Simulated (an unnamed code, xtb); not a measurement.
One start relaxed at several levels (xtb for GFN2-xTB, else the unnamed code in def2-TZVP; correlated levels with the program's default frozen cores; the unnamed code runs restricted): CH4, start shape: trigonal monopyramidal.

```xyz
5

C     -0.0688    -0.1457    -0.1534
H      0.2750     0.5829     0.6136
H     -0.1275     0.6726    -0.9046
H     -0.9541    -0.3890     0.4745
H      0.8753    -0.7209    -0.0301
```
Charge 0, spin multiplicity 1.

Bonds are judged by distance (1.2 times the sum of covalent radii, 1.32 for bridging hydrogen, 1.5 where pieces are held stiffly; atoms across a flat four-ring of two O, N, S or halogen bridges, and doubly bridged s-block atoms, are not joined).

```json
[
 {"level": "GFN2-xTB", "first stationary point": "minimum", "lowering from it (kcal/mol)": "0.0", "final structure": "same bonds, tetrahedral", "point group": "Td", "C–H bonds (Å)": "1.082", "lowest mode (cm⁻¹)": "1386", "rough cost (core-s, shared machine)": "-"},
 {"level": "HF", "first stationary point": "minimum", "lowering from it (kcal/mol)": "0.0", "final structure": "same bonds, tetrahedral", "point group": "Td", "C–H bonds (Å)": "1.083", "lowest mode (cm⁻¹)": "1453", "rough cost (core-s, shared machine)": "3"},
 {"level": "r2SCAN", "first stationary point": "minimum", "lowering from it (kcal/mol)": "0.0", "final structure": "same bonds, tetrahedral", "point group": "Td", "C–H bonds (Å)": "1.089", "lowest mode (cm⁻¹)": "1325", "rough cost (core-s, shared machine)": "10"},
 {"level": "MP2", "first stationary point": "minimum", "lowering from it (kcal/mol)": "0.0", "final structure": "same bonds, tetrahedral", "point group": "Td", "C–H bonds (Å)": "1.088", "lowest mode (cm⁻¹)": "1358", "rough cost (core-s, shared machine)": "7"},
 {"level": "CCSD(T)", "first stationary point": "minimum", "lowering from it (kcal/mol)": "0.0", "final structure": "same bonds, tetrahedral", "point group": "Td", "C–H bonds (Å)": "?", "lowest mode (cm⁻¹)": "?", "rough cost (core-s, shared machine)": "30"}
]
```

Problem. Estimate the withheld CCSD(T) entries.

Solution. 
- CCSD(T), C–H bonds (Å): 1.091
- CCSD(T), lowest mode (cm⁻¹): 1354
